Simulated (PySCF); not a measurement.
**[B2H4]− (SMILES B[BH2-]) at UCCSDT/STO-6G**

What is the vertical doublet–quartet gap of [B2H4]− at UCCSDT/STO-6G? The job is set up through a Python script.

The results are computed with PySCF 2.14.0.

8 further runs of the same task are left out: 8 set aside as unsound or not needed.

## 1. The structure to begin with

[B2H4]−: 6 atoms, total charge -1, spin state doublet. As SMILES, `B[BH2-]`. The shape is that of a GFN2-xTB optimisation.

Bond lengths: B1–B2 1.583 Å, B1–H3 1.228 Å, B1–H4 1.229 Å, B2–H5 1.229 Å, B2–H6 1.228 Å. Angles: B1–B2–H5 124.8°, B1–B2–H6 125.3°, B2–B1–H3 125.2°, B2–B1–H4 125.2°, H5–B2–H6 109.9°, H3–B1–H4 109.6°.

## 2. A single-point energy at UCCSDT/STO-6G

Input file job.py:

```python
# B[BH2-]
from pyscf import gto, cc

system = gto.M(
    atom='''
B   -0.171550  -0.771400  -0.025300
B    0.169320   0.773700   0.027330
H   -0.580440  -1.438850   0.921010
H   -0.069910  -1.485390  -1.020680
H    0.575700   1.435470  -0.925390
H    0.076890   1.486470   1.023030
''',
    verbose=3,
    max_memory=1860,
    basis='sto-6g',
    charge=-1,
    spin=1,
)

hf = system.UHF()
hf.conv_tol = 1e-10
hf.kernel()
if not hf.converged:
    hf = hf.newton().run(hf.mo_coeff, hf.mo_occ)

mycc = cc.CCSDT(hf, frozen=2)
mycc.kernel()
e_final = mycc.e_tot
print(f'total energy: {e_final:.8f} hartree')
```

Launch:

```sh
$ OMP_NUM_THREADS=1 python job.py
```

Output:

```text
converged SCF energy = -51.3752345659727  <S^2> = 0.75422507  2S+1 = 2.0042206
_make_eris_incore_UCCSDT

WARN: A large `blksize_v_aaa` is being used, which may cause large memory consumption
      for storing contraction intermediates. If memory is sufficient, consider using
      `pyscf.cc.uccsdt_highm.UCCSDT` instead.

WARN: A large `blksize_v_aab` is being used, which may cause large memory consumption
      for storing contraction intermediates. If memory is sufficient, consider using
      `pyscf.cc.uccsdt_highm.UCCSDT` instead.

UCCSDT converged
E(UCCSDT) = -51.47994810833581   E_corr = -0.1047135423631461
E_corr(same-spin) = -0.00835998068610673
E_corr(oppo-spin) = -0.0963535616770393
total energy: -51.47994811 hartree
```

Wall time 2.1 s (1 thread of Intel Xeon Platinum 8259CL at 2.50GHz (Skylake/Cascade Lake), shared host); peak memory 0.12 GiB.

## 3. The quartet at the same level

Input file input.py:

```python
from pyscf import gto, cc

molecule = gto.M(
    atom='''
B   -0.171550  -0.771400  -0.025300
B    0.169320   0.773700   0.027330
H   -0.580440  -1.438850   0.921010
H   -0.069910  -1.485390  -1.020680
H    0.575700   1.435470  -0.925390
H    0.076890   1.486470   1.023030
''',
    basis='sto-6g',
    max_memory=1860,
    charge=-1,
    spin=3,
    verbose=3,
)

myscf = molecule.UHF()
myscf.conv_tol = 1e-10
myscf.kernel()
if not myscf.converged:
    myscf = myscf.newton().run(myscf.mo_coeff, myscf.mo_occ)

mycc = cc.CCSDT(myscf, frozen=2)
mycc.kernel()
etot = mycc.e_tot
print('Final energy', etot)
```

Launch:

```sh
$ OMP_NUM_THREADS=1 python input.py
```

Output:

```text
WARN: HOMO 0.276366513941895 >= LUMO -0.238593173373396

converged SCF energy = -51.1381685595156  <S^2> = 3.7722095  2S+1 = 4.0110894
_make_eris_incore_UCCSDT

WARN: A large `blksize_v_aaa` is being used, which may cause large memory consumption
      for storing contraction intermediates. If memory is sufficient, consider using
      `pyscf.cc.uccsdt_highm.UCCSDT` instead.

WARN: A large `blksize_v_aab` is being used, which may cause large memory consumption
      for storing contraction intermediates. If memory is sufficient, consider using
      `pyscf.cc.uccsdt_highm.UCCSDT` instead.

UCCSDT converged
E(UCCSDT) = -51.22351713845121   E_corr = -0.08534857893561429
E_corr(same-spin) = -0.00301497397391032
E_corr(oppo-spin) = -0.082333604961704
Final energy -51.223517138451214
```

Wall time 2.5 s (1 thread of Intel Xeon Platinum 8259CL at 2.50GHz (Skylake/Cascade Lake), shared host); peak memory 0.12 GiB.

## 4. Summary of results

Level: UCCSDT/STO-6G, 2 core orbitals frozen.

| quantity | value |
| --- | --- |
| doublet: total energy | -51.47995 Eh |
| doublet: HOMO energy (Hartree–Fock orbitals) (highest over α and β) | 2.10 eV |
| doublet: LUMO energy (Hartree–Fock orbitals) (lowest over α and β) | 14.18 eV |
| doublet: correlation energy (2 core orbitals frozen) | -104.7 mEh |
| doublet: ⟨S²⟩ of the reference determinant | 0.754 |
| doublet: T1 diagnostic | 0.004 |
| quartet: total energy | -51.22352 Eh |
| quartet: HOMO energy (Hartree–Fock orbitals) (highest over α and β) | 4.84 eV |
| quartet: LUMO energy (Hartree–Fock orbitals) (lowest over α and β) | 10.19 eV |
| quartet: correlation energy (2 core orbitals frozen) | -85.3 mEh |
| quartet: ⟨S²⟩ of the reference determinant | 3.772 |
| quartet: T1 diagnostic | 0.010 |
| vertical energy of the quartet above the doublet | 6.978 eV |

At this shape the quartet lies 6.98 eV (673 kJ/mol) above the doublet. For an anion a state so high probably lies above electron detachment. In a minimal basis such a difference can be off by several eV, whatever the method. The HOMO (doublet) lies at positive energy, 2.10 eV: the electron is unbound at this level or held by a compact basis; values depend on the basis. The HOMO (quartet) lies at positive energy, 4.84 eV: the electron is unbound at this level or held by a compact basis; values depend on the basis.
